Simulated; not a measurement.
C₂H₂Cl (SMILES [CH-]=CCl), charge -1, singlet, at the geometry of the source list (a gas-phase anion, which may not be bound at this level); HF/6-31G**.

This input is right and runs as meant.

Input for the program:
Input:
```yaml
crystal:
  periodic: [false, false, false]
  atoms:
    - {symbol: C, position_ang: [-0.30653300, -0.14551000, 0.00000000]}
    - {symbol: C, position_ang: [0.99669000, 0.12698100, 0.00000000]}
    - {symbol: Cl, position_ang: [-0.93808800, -1.75650600, 0.00000000]}
    - {symbol: H, position_ang: [-1.07763100, 0.61543700, 0.00000000]}
    - {symbol: H, position_ang: [1.32556300, 1.15959900, 0.00000000]}
basis:
  gaussian:
    orbitals: 6-31G__.json
hamiltonian:
  xc: hf
total_charge: -1
```
The basis file holds 6-31G** in the JSON format of the Basis Set Exchange.

It converges to -536.26296 Eh.

Edit:
Input:
```diff
   gaussian:
-    orbitals: 6-31G__.json
+    orbitals_basis: 6-31G__.json
 hamiltonian:
```

Question: Predict the outcome of the edited job.

Answer: A key is misspelt. The program stops before any SCF cycle: `Error: YAML parse error: error: line 11 column 5: unknown field 'orbitals_basis', expected one of orbitals, fitting, final_grid, nuclear_model, ghost_atoms, point_charges, symmetry_tolerance_ang, pivot_positions_ang, initial_orbitals, maximum_overlap, occupati`.

Edit:
Input:
```diff
   gaussian:
-    orbitals: 6-31G__.json
+  orbitals: 6-31G__.json
 hamiltonian:
```

Question: What does the program do after this edit?

Answer: The block under gaussian lost its indent. The program stops before any SCF cycle: `Error: YAML parse error: error: line 10 column 11: 'gaussian:' is empty; name the basis at 'orbitals', or remove the key`.

Edit:
```diff
 total_charge: -1
+accuracy: tight
```

Question: Predict the outcome of the edited job.

Answer: accuracy has a value that isn't offered. The program stops before any SCF cycle: `Error: YAML parse error: error: line 15 column 1: unknown variant 'tight', expected one of low, medium, high`.

Edit:
```diff
 crystal:
-  periodic: [false, false, false]
+  periodic: [true, true, true]
   atoms:
```

Question: What does the program do after this edit?

Answer: periodic was left true beside a Gaussian basis. The program stops before any SCF cycle: `Error: YAML parse error: error: line 2 column 3: crystal: missing field 'lattice' (a structure is typed as 'lattice' and 'atoms', a molecule's as 'atoms' in Å alone, or read from a run's directory, 'checkpoint')`.
